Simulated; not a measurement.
Compare A (`CC1=NC1C`) with its isomer B (`CC1CC1=N`).

Isolated molecules relaxed with PBE0-D4/def2-TZVP; ΔE leaves out vibrations. CBS: MP2 limit from def2 TZ/QZ plus the TZ coupled-cluster correction, frozen cores. DFT in def2-TZVPP. B3LYP here is the variant with VWN-RPA as its local correlation; programs differ in this. One conformer a species, not always the lowest.

A:

```xyz
12

C    -0.806   -1.514    1.009
C    -0.676   -0.447    0.010
N    -1.358    0.429   -0.565
C     0.127    0.336   -0.900
C     1.035    1.443   -0.451
H    -0.517   -2.473    0.571
H    -0.129   -1.327    1.846
H    -1.831   -1.576    1.378
H     0.342   -0.070   -1.889
H     2.074    1.105   -0.407
H     0.990    2.289   -1.142
H     0.751    1.802    0.541
```

B:

```xyz
12

C    -0.949   -0.726   -0.906
C     0.370   -0.337   -0.293
C     0.529   -0.290    1.244
C     0.518    0.922    0.439
N     0.560    2.174    0.481
H    -1.044   -0.331   -1.920
H    -1.053   -1.813   -0.955
H    -1.780   -0.332   -0.317
H     1.252   -0.685   -0.826
H     1.467   -0.631    1.669
H    -0.348   -0.515    1.844
H     0.480    2.564   -0.461
```

Question: Which isomer does CCSD(T)/CBS put lower? Give the gap. (Estimate.)

Answer: Computed: A, by 10.8 kJ/mol.

Question: Give E(B) − E(A) in kJ/mol with PBE-D4, B2PLYP, PBE0-D4, CCSD(T)/def2-TZVPP, B3LYP, HF/def2-TZVPP, ωB97M-V. (Best estimate.)

Answer: Computed: PBE-D4 4.2, B2PLYP 10.4, PBE0-D4 3.1, CCSD(T)/def2-TZVPP 11.0, B3LYP 6.7, HF/def2-TZVPP 8.5, ωB97M-V 6.5. None reverses the order clearly.

Largest T1 diagnostic: 0.011.

Wall-clock times of runs on species here (12 atoms): PBE0-D4/def2-TZVPP single point (2 runs), 2 to 2.8 s each; PBE-D4/def2-TZVPP single point (2 runs), 1.9 to 3 s each; wB97M-V/def2-TZVPP single point (2 runs), 8 to 12 s each; PBE0-D4/def2-TZVP relaxation (2 runs), 20 to 26 s each; CCSD(T)/def2-TZVPP single point (2 runs), 2 to 2.1 min each. They ran on 4 threads of Arm Neoverse V1 or Arm Neoverse V2. The hosts were shared with other jobs. The program was a development build.
